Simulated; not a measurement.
CdCl2 (R-3m, No. 166) was calculated with PBE-D3(BJ) (PAW).

Numerical settings: plane-wave cutoff 500 eV, scalar-relativistic PAW data made under PBE.

Computed at the level's own relaxed cell.

**Question.** What does this level give for the equilibrium volume per atom, lattice parameter a and lattice parameter c?

**Answer.** 
* **equilibrium volume per atom**: 25.16 Å³/atom
* **lattice parameter a**: 3.856 Å
* **lattice parameter c**: 17.581 Å

Static lattice: no zero-point or thermal effects.
